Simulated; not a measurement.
**Loss of HF: C2H4FO → C2H3O + HF**

Species: C2H4FO `[O]CCF`, doublet; C2H3O (vinyloxy radical) `C=C[O]`, doublet; HF, singlet. 

Shapes, held fixed at every level: PBE0-D4/def2-TZVP. Flexible molecules stand in one conformer, not always the lowest. Programs: an electronic-structure code. The zero-point and thermal change to 298 K, harmonic and unscaled (PBE0-D4/def2-TZVP), is -10.6 kJ/mol.

```json
{"level": "HF/def2-SVP", "kind": "Hartree–Fock", "ΔH(298 K) (kJ/mol)": "-29.3", "core time (sum over the molecules)": "–"}
{"level": "SPW92/def2-TZVPP", "kind": "LDA", "ΔH(298 K) (kJ/mol)": "-24.5", "core time (sum over the molecules)": "9.6 s"}
{"level": "PBE-D4/def2-TZVPP", "kind": "GGA", "ΔH(298 K) (kJ/mol)": "-52.5", "core time (sum over the molecules)": "18 s"}
{"level": "r2SCAN-D4/def2-TZVPP", "kind": "meta-GGA", "ΔH(298 K) (kJ/mol)": "-49.9", "core time (sum over the molecules)": "46 s"}
{"level": "r2SCAN0-D4/def2-TZVPP", "kind": "global hybrid", "ΔH(298 K) (kJ/mol)": "-41.0", "core time (sum over the molecules)": "32 s"}
{"level": "wB97X-V/def2-TZVPP", "kind": "range-separated hybrid", "ΔH(298 K) (kJ/mol)": "-37.0", "core time (sum over the molecules)": "59 s"}
{"level": "B2PLYP/def2-TZVPP", "kind": "double hybrid", "ΔH(298 K) (kJ/mol)": "-62.7", "core time (sum over the molecules)": "30 s"}
```

B2PLYP/def2-TZVPP gives ΔH(298 K) = -62.7 kJ/mol; the levels span -62.7 to -24.5. The median of the levels is -41.0. No measured value is set beside it here. Spin contamination: C2H3O (⟨S²⟩ up to 0.92). Open shells run unrestricted unless RO is named. Core time is wall time times threads, on shared x86 and Arm servers, and rough.

Timing: 24 timed runs behind this (inputs of 2 to 8 atoms) needed 0.15 to 55 s of wall time each (median 3.2 s), on 2 to 4 threads (processor not recorded). Among them: PBE-D4/def2-TZVPP single point (3 runs), 0.2 to 3 s each; r2SCAN0-D4/def2-TZVPP single point (3 runs), 0.45 to 6 s each; wB97X-V/def2-TZVPP single point (3 runs), 0.4 to 11 s each; PBE0-D4/def2-TZVP vibrational analysis (3 runs), 1.2 to 55 s each. The times give a sense of scale, and aren't a controlled comparison. The program was a development build.
